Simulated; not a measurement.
Relaxation of CH3O (intended: SMILES [CH2]O; every atom displaced at random, sigma 0.20 A). Method: r2SCAN/def2-TZVP, unrestricted.

Input:
```yaml
crystal:
  periodic: [false, false, false]
  atoms:
    - { symbol: C, position_ang: [-0.5438, -0.1903, 0.305] }
    - { symbol: O, position_ang: [0.9776, -0.4087, 0.2446] }
    - { symbol: H, position_ang: [-1.3306, -0.6054, -0.3654] }
    - { symbol: H, position_ang: [-0.5016, 1.066, -0.2723] }
    - { symbol: H, position_ang: [1.3984, 0.1385, 0.0881] }
basis:
  gaussian: { orbitals: def2-TZVP }
hamiltonian:
  xc: r2scan
magnetization:
  spin_polarized: true
  initial_magnetization: 1
relax:
  f_tol: 0.004
  max_steps: 150
  escape_saddle: false
```

Output:

```
[...]
integrals: 0.01 GiB planned
463 factors; their error is unknown
mean field: 0.20 GiB planned
mean field evaluation 1: about -3119.5992 eV, gradient 4.2e1 eV
mean field evaluation 2: about -3098.7563 eV, gradient 8.0e1 eV
mean field evaluation 4: about -3124.9183 eV, gradient 6.5e0 eV
mean field evaluation 8: about -3125.1590 eV, gradient 1.2e-1 eV
mean field evaluation 16: about -3125.1435 eV, gradient 4.1e-3 eV
mean field -3125.14353939 eV, -114.8469067741 hartree, gradient 8.6e-5 eV, S^2 0.757766; 0 other end points of the search recorded, 0 dependent functions left out
the calculation of the forces begins
reference -3125.14354811 eV, -114.8469070947 hartree; 9, 8 occupied and 71, 72 virtual orbitals, 463 factors
relax step   1: F+E_penalty+E_count = -3125.14353939 eV  Δ(F+E_penalty+E_count) = +0.000e0 eV  max|allowed force component| = 2.912e1 eV/Å  Δτ_max = 0.0000 Å  (31 SCF iters, accepted)
these checks for a lower state are left out or cut short: starts, cluster_reference, orbital_swaps, neighbouring_geometries, increment
integrals: 0.01 GiB planned
463 factors; their error is unknown
mean field: 0.20 GiB planned
mean field -3130.12827694 eV, -115.0300925005 hartree, gradient 2.0e-5 eV, S^2 0.755493; 0 other end points of the search recorded, 0 dependent functions left out
the calculation of the forces begins
reference -3130.12828613 eV, -115.0300928380 hartree; 9, 8 occupied and 71, 72 virtual orbitals, 463 factors
relax step   2: F+E_penalty+E_count = -3130.12827694 eV  Δ(F+E_penalty+E_count) = -4.985e0 eV  max|allowed force component| = 2.257e0 eV/Å  Δτ_max = 0.1944 Å  (38 SCF iters, accepted)
these checks for a lower state are left out or cut short: starts, cluster_reference, orbital_swaps, neighbouring_geometries, increment
integrals: 0.01 GiB planned
463 factors; their error is unknown
mean field: 0.20 GiB planned
mean field evaluation 32: about -3130.5142 eV, gradient 1.3e-4 eV
mean field -3130.51421564 eV, -115.0442754860 hartree, gradient 1.6e-5 eV, S^2 0.755719; 0 other end points of the search recorded, 0 dependent functions left out
the calculation of the forces begins
reference -3130.51422465 eV, -115.0442758172 hartree; 9, 8 occupied and 71, 72 virtual orbitals, 463 factors
relax step   3: F+E_penalty+E_count = -3130.51421564 eV  Δ(F+E_penalty+E_count) = -3.859e-1 eV  max|allowed force component| = 1.980e0 eV/Å  Δτ_max = 0.1245 Å  (39 SCF iters, accepted)
these checks for a lower state are left out or cut short: starts, cluster_reference, orbital_swaps, neighbouring_geometries, increment
integrals: 0.01 GiB planned
463 factors; their error is unknown
mean field: 0.20 GiB planned
mean field -3130.58544772 eV, -115.0468932167 hartree, gradient 2.7e-5 eV, S^2 0.755992; 0 other end points of the search recorded, 0 dependent functions left out
the calculation of the forces begins
reference -3130.58545673 eV, -115.0468935479 hartree; 9, 8 occupied and 71, 72 virtual orbitals, 463 factors
relax step   4: F+E_penalty+E_count = -3130.58544772 eV  Δ(F+E_penalty+E_count) = -7.123e-2 eV  max|allowed force component| = 1.065e0 eV/Å  Δτ_max = 0.0539 Å  (32 SCF iters, accepted)
these checks for a lower state are left out or cut short: starts, cluster_reference, orbital_swaps, neighbouring_geometries, increment
integrals: 0.01 GiB planned
463 factors; their error is unknown
mean field: 0.20 GiB planned
mean field -3130.59086077 eV, -115.0470921426 hartree, gradient 2.7e-5 eV, S^2 0.755727; 0 other end points of the search recorded, 0 dependent functions left out
the calculation of the forces begins
reference -3130.59086983 eV, -115.0470924756 hartree; 9, 8 occupied and 71, 72 virtual orbitals, 463 factors
relax step   5: F+E_penalty+E_count = -3130.59086077 eV  Δ(F+E_penalty+E_count) = -5.413e-3 eV  max|allowed force component| = 4.166e-1 eV/Å  Δτ_max = 0.0814 Å  (31 SCF iters, accepted)
these checks for a lower state are left out or cut short: starts, cluster_reference, orbital_swaps, neighbouring_geometries, increment
integrals: 0.01 GiB planned
463 factors; their error is unknown
mean field: 0.20 GiB planned
mean field -3130.60402990 eV, -115.0475760994 hartree, gradient 2.3e-5 eV, S^2 0.756021; 0 other end points of the search recorded, 0 dependent functions left out
the calculation of the forces begins
reference -3130.60403890 eV, -115.0475764301 hartree; 9, 8 occupied and 71, 72 virtual orbitals, 463 factors
relax step   6: F+E_penalty+E_count = -3130.60402990 eV  Δ(F+E_penalty+E_count) = -1.317e-2 eV  max|allowed force component| = 7.211e-2 eV/Å  Δτ_max = 0.0506 Å  (33 SCF iters, accepted)
these checks for a lower state are left out or cut short: starts, cluster_reference, orbital_swaps, neighbouring_geometries, increment
integrals: 0.01 GiB planned
463 factors; their error is unknown
mean field: 0.20 GiB planned
mean field -3130.60432513 eV, -115.0475869488 hartree, gradient 1.7e-5 eV, S^2 0.755980; 0 other end points of the search recorded, 0 dependent functions left out
the calculation of the forces begins
reference -3130.60433414 eV, -115.0475872797 hartree; 9, 8 occupied and 71, 72 virtual orbitals, 463 factors
relax step   7: F+E_penalty+E_count = -3130.60432513 eV  Δ(F+E_penalty+E_count) = -2.952e-4 eV  max|allowed force component| = 8.464e-3 eV/Å  Δτ_max = 0.0061 Å  (34 SCF iters, accepted)
these checks for a lower state are left out or cut short: starts, cluster_reference, orbital_swaps, neighbouring_geometries, increment
integrals: 0.01 GiB planned
463 factors; their error is unknown
mean field: 0.20 GiB planned
mean field evaluation 64: about -3130.6192 eV, gradient 2.7e-1 eV
mean field -3130.60432911 eV, -115.0475870951 hartree, gradient 1.7e-5 eV, S^2 0.755975; 0 other end points of the search recorded, 0 dependent functions left out
the calculation of the forces begins
reference -3130.60433812 eV, -115.0475874260 hartree; 9, 8 occupied and 71, 72 virtual orbitals, 463 factors
relax step   8: F+E_penalty+E_count = -3130.60432911 eV  Δ(F+E_penalty+E_count) = -3.981e-6 eV  max|allowed force component| = 1.731e-3 eV/Å  Δτ_max = 0.0008 Å  (36 SCF iters, accepted)
integrals: 0.01 GiB planned
463 factors; their error is unknown
mean field: 0.20 GiB planned
mean field -3130.60432911 eV, -115.0475870951 hartree, gradient 1.7e-5 eV, S^2 0.755975; 1 other end points of the search recorded, 0 dependent functions left out
the calculation of the forces begins
reference -3130.60433812 eV, -115.0475874260 hartree; 9, 8 occupied and 71, 72 virtual orbitals, 463 factors
Total energy: -3130.60433812 eV, -115.0475874260 hartree
Atom 0 at    -0.452359     0.011857     0.042511 Å, force     0.000223    -0.001731     0.000133 eV/Å
Atom 1 at     0.799056    -0.533806     0.105639 Å, force     0.000383     0.000417     0.000079 eV/Å
Atom 2 at    -1.229105    -0.708091    -0.166960 Å, force    -0.001148     0.000544    -0.000118 eV/Å
Atom 3 at    -0.560863     1.059126    -0.213969 Å, force     0.000314     0.000286    -0.000108 eV/Å
Atom 4 at     1.443270     0.171013     0.232779 Å, force     0.000228     0.000483     0.000014 eV/Å
Dipole moment:     0.107274     0.295429    -0.043116 e Å
```

Vibrations at the relaxed geometry, end of the output:

```
463 factors; their error is unknown
mean field: 0.20 GiB planned
mean field evaluation 224: about -3130.6043 eV, gradient 1.1e-6 eV
mean field -3130.60432065 eV, -115.0475867840 hartree, gradient 5.0e-6 eV, S^2 0.755975; 0 other end points of the search recorded, 0 dependent functions left out
the calculation of the forces begins
reference -3130.60432969 eV, -115.0475871164 hartree; 9, 8 occupied and 71, 72 virtual orbitals, 463 factors
Total energy: -3130.60433379 eV, -115.0475872669 hartree
Atom 0 at    -0.452359     0.011857     0.042511 Å, force     0.000331    -0.001796     0.000306 eV/Å
Atom 1 at     0.799056    -0.533806     0.105638 Å, force     0.000258     0.000463     0.000022 eV/Å
Atom 2 at    -1.229105    -0.708091    -0.166960 Å, force    -0.001143     0.000527    -0.000171 eV/Å
Atom 3 at    -0.560863     1.059126    -0.213969 Å, force     0.000320     0.000321    -0.000177 eV/Å
Atom 4 at     1.443270     0.171013     0.232779 Å, force     0.000233     0.000485     0.000020 eV/Å
Dipole moment:     0.107274     0.295428    -0.043117 e Å
Vibrations: 406.71 528.18 1055.02 1197.74 1364.88 1480.74 3130.08 3276.87 3811.12 cm⁻¹, zero-point energy 1.007455 eV
```

Outcome: the intended bonds are there; minimum. <S²> = 0.76. Bonds are judged by distance (1.2 times the sum of covalent radii, 1.32 for bridging hydrogen, 1.5 where pieces are held stiffly; atoms across a flat four-ring of two O, N, S or halogen bridges, and doubly bridged s-block atoms, are not joined).
